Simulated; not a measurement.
Input:

Input:
```yaml
crystal:
  periodic: [false, false, false]
  atoms:
    - {symbol: C, position_ang: [0.00394345, 0.00524516, 0.76725426]}
    - {symbol: Cl, position_ang: [-0.01752138, 1.48253369, -0.22626440]}
    - {symbol: Cl, position_ang: [0.01529894, -1.48548974, -0.20614288]}
    - {symbol: H, position_ang: [-0.89039947, -0.00050138, 1.37837936]}
    - {symbol: H, position_ang: [0.90452024, 0.01928333, 1.36901878]}
basis:
  gaussian:
    orbitals: def2-TZVP
magnetization: {spin_polarized: false}
correlation: {method: mp2, electrons: outside_noble_gas}
relax: {f_tol: 0.003, max_steps: 100}
```

Task: What final total energy does it print?

Result: -958.60371 Eh (MP2/def2-TZVP). The basis has 117 functions. The run takes very roughly 23 core-seconds.
